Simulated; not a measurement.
## Redistribution: C4H9F + CHF3O → C4H10O + CF4

Species: C4H9F (1-fluorobutane) `CCCCF`, singlet; CHF3O `OC(F)(F)F`, singlet; C4H10O `CCCCO`, singlet; CF4 (tetrafluoromethane) `FC(F)(F)F`, singlet. The partners trade F for OH; both sit on C, so the bond types are kept.

Shapes, held fixed at every level: PBE0-D4/def2-TZVP. Flexible molecules stand in one conformer, not always the lowest. Programs: an electronic-structure code. The zero-point and thermal change to 298 K, harmonic and unscaled (PBE0-D4/def2-TZVP), is +0.3 kJ/mol.

| level | kind | ΔH(298 K) (kJ/mol) | less CCSD(T)/CBS estimate | core time (sum over the molecules) |
| --- | --- | --- | --- | --- |
| SPW92/def2-TZVPP | LDA | +16.5 | +0.8 | 15 s |
| PBE-D4/def2-TZVPP | GGA | +16.9 | +1.2 | 31 s |
| PBE0-D4/def2-TZVPP | global hybrid | +16.2 | +0.5 | 34 s |
| r2SCAN0-D4/def2-TZVPP | global hybrid | +16.7 | +1.0 | 59 s |
| CCSD(T)/def2-SVP | coupled cluster or CI | +13.8 | -1.9 | 90 s |
| CCSD/def2-SVP | coupled cluster or CI | +14.8 | -0.9 | – |
| CCSD(T)/def2-TZVPP | coupled cluster or CI | +14.5 | -1.2 | 85 min |
| CCSD(T)/CBS estimate | coupled cluster or CI | +15.7 | 0.0 | 1.5 h |

The highest level, CCSD(T)/CBS estimate, gives ΔH(298 K) = +15.7 kJ/mol; the levels span +13.8 to +16.9. The column of differences is taken from that level and isn't an error. No measured value is set beside it here. The CBS estimate extrapolates MP2 from def2-TZVPP and def2-QZVPP and adds CCSD(T) − MP2 in the triple-zeta set, cores frozen. Core time is wall time times threads, on shared x86 and Arm servers, and rough.

Cost: 28 of the runs behind this (inputs of 5 to 15 atoms) took 0.75 s to 16 min of wall time each (median 3.3 s), on 2 to 4 threads of Arm Neoverse V1 (where recorded). For example: PBE-D4/def2-TZVPP single point (4 runs), 1.4 to 3.2 s each; CCSD(T)/def2-TZVPP single point (4 runs), 16 s to 16 min each. The times give a sense of scale, and aren't a controlled comparison. Some hosts were shared with other jobs. The program was a development build.
